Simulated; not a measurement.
Stretching the O1–O2 bond in O2 (multiplicity 3 held). Energies count from the point at 1.204 Å.


Unrestricted levels (U-) break spin symmetry where that is lower. Active spaces are followed from rest. Levels need not reach the same state.

Cores are frozen in the correlated methods.

Programs: an electronic-structure code (Gaussian basis) for Hartree–Fock, density functionals and correlated methods. Each number belongs to the level named beside it.

### Question
One of these levels gives 528.1 kJ/mol for the energy at R = 4.817 Å. Which?
A) U-SCS-MP2/cc-pVDZ
B) CASSCF(12,8)/cc-pVDZ
C) U-CCSD(T)/cc-pVDZ
D) U-MP2/cc-pVDZ

### Answer
A, U-SCS-MP2/cc-pVDZ. The others give 585.2 (U-MP2/cc-pVDZ), 472.0 (U-CCSD(T)/cc-pVDZ), 364.3 (CASSCF(12,8)/cc-pVDZ)

Doubts at one or more of the structures used: a spin-contaminated determinant (U-MP2/cc-pVDZ, U-SCS-MP2/cc-pVDZ, U-CCSD(T)/cc-pVDZ).

The program is a code for electronic structure.
